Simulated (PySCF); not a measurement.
# AlH2O (SMILES [O][AlH2]): UPBE0/STO-3G

What is the energy change on altering one bond length of AlH2O at UPBE0/STO-3G? 

Program for the calculation: PySCF 2.14.0.

7 further runs of the same task are left out: 7 set aside as unsound or not needed.

**1. The molecule**

AlH2O has 4 atoms, charge 0, and is taken as a doublet. SMILES: `[O][AlH2]`. The shape is that of a PBE0-D4/def2-TZVP optimisation.

Bond lengths: O1–Al2 1.727 Å, Al2–H3 1.578 Å, Al2–H4 1.578 Å. Angles: O1–Al2–H3 115.8°, O1–Al2–H4 115.8°, H3–Al2–H4 128.3°.

**2. A single-point energy at UPBE0/STO-3G**

run.py reads:

```python
from pyscf import gto, dft

mol = gto.Mole()
mol.atom = [
    ('O', (0.062600, -0.856300, 1.401400)),
    ('Al', (0.011300, 0.029900, -0.080400)),
    ('H', (-1.149600, -0.360800, -1.076000)),
    ('H', (1.131100, 1.126800, -0.265300)),
]
mol.verbose = 4
mol.spin = 1
mol.basis = 'sto-3g'
mol.max_memory = 1860
mol.build()

myscf = dft.UKS(mol)
myscf.xc = 'pbe0'
myscf.conv_tol = 1e-10
myscf.grids.level = 5
myscf.kernel()
if not myscf.converged:
    myscf = myscf.newton().run(myscf.mo_coeff, myscf.mo_occ)

e_final = myscf.e_tot
print('E(%s) = %.9f' % ('PBE0', e_final))
```

The run is started by

```bash
$ OMP_NUM_THREADS=1 python run.py
```

Output:

```text
PySCF version 2.14.0

[INPUT] num. atoms = 4
[INPUT] num. electrons = 23
[INPUT] charge = 0
[INPUT] spin (= nelec alpha-beta = 2S) = 1
[INPUT] symmetry False subgroup None
[INPUT] Mole.unit = angstrom
[INPUT] Symbol           X                Y                Z      unit          X                Y                Z       unit  Magmom
[INPUT]  1 O      0.062600000000  -0.856300000000   1.401400000000 AA    0.118296855398  -1.618172480465   2.648262190965 Bohr   0.0
[INPUT]  2 Al     0.011300000000   0.029900000000  -0.080400000000 AA    0.021353905208   0.056502811124  -0.151933980415 Bohr   0.0
[INPUT]  3 H     -1.149600000000  -0.360800000000  -1.076000000000 AA   -2.172429152800  -0.681813185743  -2.033345310032 Bohr   0.0
[INPUT]  4 H      1.131100000000   1.126800000000  -0.265300000000 AA    2.137469219496   2.129343397160  -0.501344340847 Bohr   0.0

[... 40 lines left out ...]
WARN: HOMO -0.312970505877695 >= LUMO -0.312970505877697
[... 46 lines left out ...]
converged SCF energy = -314.640876477  <S^2> = 0.75435195  2S+1 = 2.0043472
E(PBE0) = -314.640876477
```

It took 2.6 s on 1 thread of Arm Neoverse V2, shared host; peak memory 0.19 GiB.

**3. The distorted shape, same level**

input.py reads:

```python
from pyscf import gto, dft

mol = gto.M(
    atom='O 1.455662 -0.387466 2.596104; Al 1.404362 0.498734 1.114304; H -1.149600 -0.360800 -1.076000; H 2.524162 1.595634 0.929404',
    charge=0,
    spin=1,
    basis='sto-3g',
    verbose=3,
    max_memory=1860,
)

mf = dft.UKS(mol, xc='pbe0')
mf.grids.level = 5
mf.conv_tol = 1e-10
mf.kernel()
if not mf.converged:
    mf = mf.newton().run(mf.mo_coeff, mf.mo_occ)

energy = mf.e_tot
print('E(%s) = %.9f' % ('PBE0', energy))
```

The run is started by

```bash
$ OMP_NUM_THREADS=1 python input.py
```

Output:

```text
converged SCF energy = -314.449996610482  <S^2> = 0.75031041  2S+1 = 2.0003104
E(PBE0) = -314.449996610
```

It took 4.2 s on 1 thread of Arm Neoverse V2, shared host; peak memory 0.19 GiB.

**4. Results**

Level: UPBE0/STO-3G.

| quantity | value |
| --- | --- |
| first shape: total energy | -314.64088 Eh |
| first shape: dipole moment | 0.73 D |
| first shape: HOMO energy (highest over α and β) | -3.81 eV |
| first shape: LUMO energy (lowest over α and β) | 1.80 eV |
| first shape: ⟨S²⟩ | 0.754 |
| distorted shape: total energy | -314.45000 Eh |
| distorted shape: dipole moment | 2.99 D |
| distorted shape: HOMO energy (highest over α and β) | -2.28 eV |
| distorted shape: LUMO energy (lowest over α and β) | 1.69 eV |
| distorted shape: ⟨S²⟩ | 0.750 |
| energy change with the Al2–H3 bond stretched from 1.578 to 3.473 Å | 5.194 eV |

With the Al2–H3 bond stretched from 1.578 to 3.473 Å the energy rises by 5.19 eV (501 kJ/mol). The first shape isn't relaxed at this level, so the change isn't measured from a minimum. The minimal basis adds a large error of its own. Mulliken charges (first shape) run from -0.27 on O1 to +0.72 on Al2; they depend strongly on the basis. Mulliken charges (distorted shape) run from -0.36 on O1 to +0.55 on Al2; they depend strongly on the basis.
